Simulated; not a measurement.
We consider CsCl-type TlBr, described by r²SCANh (plane waves, PAW).

Run with plane-wave cutoff 600 eV, 6×6×6 k mesh, scalar-relativistic PAW data made under PBE.

Computed at the level's own relaxed cell.

Hill averages of the elastic tensor: K = 24.4 GPa, G = 10.2 GPa. Volume 31.951 Å³/atom, mean atomic mass 142.144 u.

Question: Work out the density, the sound velocities of a polycrystal and the elastic Debye temperature at this level.

Answer: ρ = 1.66054 × 142.144/31.951 = 7.387 g/cm³. v_l = √[(K + 4G/3)/ρ] = 2.268 km/s and v_t = √(G/ρ) = 1.175 km/s. The mean follows from 3/v_m³ = 1/v_l³ + 2/v_t³: v_m = 1.315 km/s. Θ_D = (ħ/k_B) v_m (6π²/V)^(1/3) = 76.38 K Å s/km × 1.315 × 1.2284 Å⁻¹ = 123 K, counting all atoms of the cell.
